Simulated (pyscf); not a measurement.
Elementary routes open to fluoromethane (H₃C–F) + Cl atom (Cl•) in the gas phase (doublet surface):
A. methyl (CH₃•) + F–Cl (C–F broken; Cl–F formed)
B. •H₂C–F + hydrogen chloride (HCl) (C–H broken; Cl–H formed)
C. F–CH₂–Cl + H atom (H•) (C–H broken; C–Cl formed)

Structures and frequencies: ωB97X-D3(BJ)/def2-SVP in PySCF. Correlated levels are frozen-core, on RHF or UHF. ΔMP2 is the change of the MP2 total energy from the triple- to the quadruple-zeta basis.

Q: Rank the routes by free-energy barrier at 1200 K, lowest first, for CCSD(T)/def2-TZVPP + ΔMP2(QZVPP) energies (ideal gas, 1 atm, RRHO with modes under 100 cm⁻¹ raised to 100, one conformer, R ln 2 for rigid chiral ones).

A: B (24.4 kcal/mol), C (71.5 kcal/mol), A (79.6 kcal/mol)

Route B is the fastest of these, ahead of the next by 47.1 kcal/mol. The most stable products are those of B (ΔG = -15.0 kcal/mol), so kinetics and thermodynamics agree. At 298 K B is still the fastest. Only these routes are compared; each barrier is that of the saddle found, and lower ones may exist. The CCSD(T) − MP2 part came from the unnamed code, without density fitting, on the same reference. A UHF reference is spin-contaminated (<S²> up to 0.98), which harms MP2 most. Left out: orbital degeneracy and the spin-orbit lowering of Cl.
